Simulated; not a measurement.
Rock-salt MgSe was calculated with PBE0 (plane waves, PAW).

Settings: plane-wave cutoff 520 eV, 8×8×8 k mesh, finite displacements, scalar-relativistic PAW data made under PBE.

Cell (relaxed at this level):

```xyz
2
Lattice="0.0000 2.7331 2.7331 2.7331 0.0000 2.7331 2.7331 2.7331 0.0000" Properties=species:S:1:pos:R:3 pbc="T T T"
Mg     0.0000     0.0000     0.0000
Se     2.7331     2.7331     2.7331
```

Question: Give the computed TO(Γ) frequency.

Answer: 
* **TO(Γ) frequency**: 181 cm⁻¹

The program is an electronic-structure code.
